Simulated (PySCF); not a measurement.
Isomers of C4H5FO, one conformer each. Method used: core-valence-separated Tamm–Dancoff BHandHLYP/aug-pcX-1 (pcseg-1 on H) in PySCF, non-relativistic, gas phase, PBE0-D3(BJ)/def2-SVP geometry. No empirical shift is added; at this level the pattern usually sits a few eV under experiment.

P. `O=C(F)C1CC1`
Q. `F[C@@H]1C=COC1`
R. `C1C(CC1F)=O`

Main lines, eV (oscillator strength):
1. C K: 285.5 (0.070), 285.5 (0.069), 285.5 (0.023), 286.2 (0.029), 286.5 (0.020); O K: 529.5 (0.046), 534.8 (0.007); F K: 685.3 (0.015), 687.0 (0.012), 687.8 (0.019), 688.6 (0.007), 688.7 (0.006)
2. C K: 283.1 (0.048), 284.1 (0.073), 285.7 (0.014), 286.8 (0.045), 286.9 (0.045); O K: 533.2 (0.016), 534.5 (0.018), 534.9 (0.017), 535.5 (0.005), 536.0 (0.019); F K: 684.8 (0.028), 686.3 (0.005), 687.0 (0.003), 687.8 (0.010)
3. C K: 283.4 (0.078), 286.1 (0.031), 286.7 (0.036), 286.8 (0.064), 287.1 (0.036); O K: 528.7 (0.051); F K: 685.4 (0.025), 687.2 (0.005), 687.4 (0.004), 687.5 (0.003), 688.1 (0.013)
Listed: the first five lines at most of each edge with a tenth or more of its strongest line's intensity; roots within 0.03 eV on the same or equivalent atoms are summed. Only the lowest roots were sought, and the top ones are left out.

Question: Which spectrum belongs to which isomer?

Answer: 1 = P, 2 = Q, 3 = R.
- P: first C line listed at 285.5 eV, hole on the three-membered-ring carbon; first O line listed at 529.5 eV, hole on the carbonyl oxygen (1s→π*); first F line listed at 685.3 eV, hole on the acyl fluorine.
- Q: first C line listed at 283.1 eV, hole on the alkene CH carbon (1s→π*); first O line listed at 533.2 eV, hole on the cyclic ether oxygen; first F line listed at 684.8 eV, hole on the alkyl fluorine.
- R: first C line listed at 283.4 eV, hole on the ketone carbonyl carbon (1s→π*); first O line listed at 528.7 eV, hole on the ketone oxygen (1s→π*); first F line listed at 685.4 eV, hole on the alkyl fluorine.

Question: What are the ground-state energies of the isomers at BHandHLYP/aug-pcX-1 (pcseg-1 on H), relative to the lowest?

Answer: P 0.0, Q 55.6, R 54.7 kJ/mol (electronic energies on these geometries, no dispersion or zero-point terms).

Time and hardware: 3 timed runs behind this (inputs of 11 atoms) took 7.6 to 27 s of wall time each, on one thread of AMD EPYC 9R45 or Arm Neoverse V2 (where recorded). Some hosts were shared, so the times are rough.
